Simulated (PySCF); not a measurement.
Lewis adducts of Zr(F)4. Gas-phase values, no solvent. One relaxed conformer stands for each flexible species; it need not be the lowest. Strings in code marks are SMILES.

These are PBE-D3(BJ)/def2-TZVP // BP86-D3(BJ)/def2-SVP (PySCF) values and carry that method's errors. All candidates: neutral, multiplicity 1. 

- HOMO–LUMO gap: 4.04 eV
- LUMO: -1.86 eV
- dipole moment: 2.17 D

Task: Identify which member has these values.
A. `c1ccncc1`
B. [Zr(F)4(CH3CN)]
C. [Zr(F)4]
D. `CC#N`

Result: A, `c1ccncc1`. The others give [Zr(F)4(CH3CN)]: 6.57 eV, -2.21 eV, 8.64 D; [Zr(F)4]: 7.77 eV, -2.36 eV, 0.02 D; `CC#N`: 7.60 eV, -0.41 eV, 3.96 D
